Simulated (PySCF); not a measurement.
# Structure from NMR data

Molecular formula: C3H5NO. Simulated spectra:

¹H NMR (400 MHz, computed): δ 4.40 (q, J = 7.3 Hz, 1H), 1.55 (d, J = 7.3 Hz, 3H), 0.71 (br s, 1H).

¹³C{¹H} NMR (computed): δ 124.8 (C), 59.2 (CH), 27.0 (CH3).

Fast rotation and ring inversion assumed for equivalent nuclei, relativity neglected, one conformer, no solvent model. Spin–spin couplings from B3LYP/pcJ-1 (spin–dipole term only in couplings to heteroatoms); GFN2-xTB geometry; σ from GIAO-PBE0/pcSseg-1; PySCF 2.14.0 with density-fitted response routines.

Scale: ¹H and ¹³C vs TMS (reference shieldings calculated alike).

Deduce the structure.

Answers


1. Rings plus π bonds: 2 (no ring in the answer).
2. 3 carbon signals for 3 carbons: no two carbons are equivalent.
3. Carbon types of the structure: 1 × C, 1 × CH, 1 × CH3, leaving 1 H on heteroatoms.
4. δC 124.8: nitrile carbon; C≡N carbons fall here, among the sp2 signals but without a proton.
5. δC 59.2: sp3 CH bonded to O, α to a nitrile; pulled downfield by the heteroatom.
6. δC 27.0: methyl carbon; saturated and bonded to C and H only.
7. δH 4.40: hydrogen on an sp3 CH bonded to O, α to a nitrile; its carbon carries O, which withdraws density.
8. δH 1.55: hydrogen on a methyl carbon.
9. δH 0.71: hydrogen on an alcohol oxygen; labile proton, position sensitive to the medium.
10. The protons at 1.55 and 4.40 share a coupling of 7.3 Hz (vicinal).

Structure: SMILES C[C@H](O)C#N.

The shifts were computed for this structure.

OH and NH positions are those of a molecule without intermolecular hydrogen bonds; in solution they move with solvent, concentration and temperature, and exchange usually removes their couplings. Multiplet labels drop couplings under 1 Hz and merge nearly equal ones. Unscaled 3J(H,H) at this level run about 10 % above measured values. Shifts are as computed. Against solution values, carbons near 30 ppm lie about +3 ppm off and those near 130 ppm about +5 ppm. Of 1211 compounds with measured shifts, 218 miss one by over three times the rms of a fit or turn the order of signals round; such compounds aren't used in these exercises. Couplings to exchangeable protons are dropped.

Wall time of the runs with 10 atoms in the input: PBE0/pcSseg-1 NMR shielding, 5.9 s; B3LYP/pcJ-1 indirect spin-spin coupling, 12 s. They ran on one thread (processor not recorded). This isn't a like-for-like benchmark.
